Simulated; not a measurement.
Reactions of C4H6O, SMILES `CC1=COC1`.

Program: an electronic-structure code. Geometries: PBE0-D4/def2-TZVP. ΔE: electronic, gas phase. CCSD(T)/CBS is the MP2 limit (def2-TZVPP, def2-QZVPP) plus CCSD(T) − MP2 in def2-TZVPP, frozen cores. This one scheme is used for every species. Functionals use def2-TZVPP. One conformer a species, not always the lowest.

| reaction | CCSD(T)/CBS(def2) (kcal/mol) |
| --- | --- |
| `CC1=COC1` + NH₃ → `NC1=COC1` + CH₄ | 6.9 |
| `CC1=COC1` → `C=CC(C)=O` | ? |
| `CC1=COC1` → `C=CC(=C)O` | -21.1 |
| `CC1=COC1` → `C=CCC=O` | -21.8 |

Fill in the missing values. (An estimate is asked.)

The program gave: `CC1=COC1` → `C=CC(C)=O`: -30.5 kcal/mol.

Largest T1 diagnostic: 0.014, for `C=CC(C)=O`.

Wall times of runs on species here: PBE0-D4/def2-TZVP vibrational analysis (4 runs), 1.7 s to 2 min each. They ran on 2 to 4 threads of various AMD EPYC and Arm Neoverse processors (where recorded). Some shared hosts; development build.
